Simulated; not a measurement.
Job for the program: U-r2SCAN/def2-TZVPP on O3 (SMILES O=[O+][O-]), 2S+1 = 1, a spin state set in the input, which need not be the lowest.

Input:
```yaml
crystal:
  periodic: [false, false, false]
  atoms:
    - {symbol: O, position_ang: [-1.07050387, -0.24094745, 0.00000000]}
    - {symbol: O, position_ang: [-0.01064451, 0.42843715, 0.00000000]}
    - {symbol: O, position_ang: [1.08114838, -0.18748970, 0.00000000]}
basis:
  gaussian:
    orbitals: def2-TZVPP
hamiltonian:
  xc: {name: r2SCAN}
magnetization: {spin_polarized: true, initial_magnetization: 0}
```

The head of its log:

```
WARN dft: RAYON_NUM_THREADS=2 ignored (pool sized by the plan → 2); use --threads N
Functional definition: r2SCAN
integrals: 0.02 GiB planned
453 factors; their error is unknown
mean field: 0.25 GiB planned
mean field evaluation 1: about -6130.4903 eV, gradient 3.4e1 eV
mean field evaluation 2: about -6116.5373 eV, gradient 7.6e1 eV
```

### Question
Give the final energy of this run.

### Answer
-225.4177 hartree. Its determinant has ⟨S²⟩ = 0.10, a mixture of spin states.
